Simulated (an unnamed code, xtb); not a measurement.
**C4H8S2: 9 structures ranked**

9 gas-phase structures of C4H8S2, from a drawn sample of its isomers (lower ones may exist). Each was relaxed with GFN2-xTB; where two conformers were screened, the lower at r2SCAN-D4/def2-SVP is listed:

A. `SC[C@@H]1CCS1`, a singlet
B. `C/C=C\SSC`, a singlet
C. `CCSC(C)=S`, a singlet
D. `CCC(=S)SC`, a singlet
E. `C[C@@H]1CSCS1`, a singlet
F. `C1CSCSC1`, a singlet
G. `CC(=S)CCS`, a singlet
H. `S[C@@H]1CCSC1`, a singlet
I. `SCC1CSC1`, a singlet

**Question.** Make a reasoned guess at their ranking by r2SCAN-D4/def2-SVP single-point energy.

**Answer.** Calculated order at r2SCAN-D4/def2-SVP: H (0.0), F (0.2), E (0.3), C (0.3), D (1.0), G (10.2), B (15.0), A (15.7), I (17.6) kcal/mol. Less than 1 kcal/mol parts H and F; F and E; E and C; C and D; B and A, so the order within those pairs means little.

Energies above the lowest of each column, in kcal/mol; the last columns are at B3LYP-D3(BJ)/def2-SVP geometries and were run for some of them only (a dash: not run or not comparable):

| structure | GFN2-xTB | HF/STO-3G | r2SCAN-D4/def2-SVP | B3LYP-D3(BJ)/def2-SVP | CCSD(T)/def2-SVP + ΔMP2/def2-TZVPP |
| --- | --- | --- | --- | --- | --- |
| H | 0.0 | 5.4 | 0.0 | 0.5 | 0.0 |
| F | 3.2 | 0.0 | 0.2 | 0.0 | 1.2 |
| E | 3.1 | 0.3 | 0.3 | 0.5 | 0.1 |
| C | 10.1 | 37.6 | 0.3 | 0.6 | 4.6 |
| D | 10.9 | 37.4 | 1.0 | 1.0 | 4.5 |
| G | 15.8 | 52.5 | 10.2 | 8.9 | – |
| B | 11.5 | 40.3 | 15.0 | – | – |
| A | 11.5 | 24.6 | 15.7 | – | – |
| I | 12.9 | 24.4 | 17.6 | – | – |

CCSD(T)/def2-SVP + ΔMP2/def2-TZVPP puts H lowest of those it was run on, with E within 1 kcal/mol; HF/STO-3G picks F, B3LYP-D3(BJ)/def2-SVP picks F. CCSD(T)/def2-SVP + ΔMP2/def2-TZVPP orders those it was run on as H (0.0), E (0.1), F (1.2), D (4.5), C (4.6) kcal/mol. Less than 1 kcal/mol parts H and E; D and C, so the order within those pairs means little. Flexible structures stand in one conformer each, not always the lowest. Frequencies (GFN2-xTB) were run for C, D, E, F, H alone. ΔMP2 is the change of the MP2 energy from the smaller to the larger basis.

Over these structures GFN2-xTB departs from r2SCAN-D4/def2-SVP by 4.6 kcal/mol on average once a common shift is removed. The r2SCAN-D4/def2-SVP energy: about 1.9 s on a shared host (unnamed code).

Hardware used for the timed runs behind this: 4 threads of Arm Neoverse V1. The machines were shared with other jobs. The unnamed code was a development build.
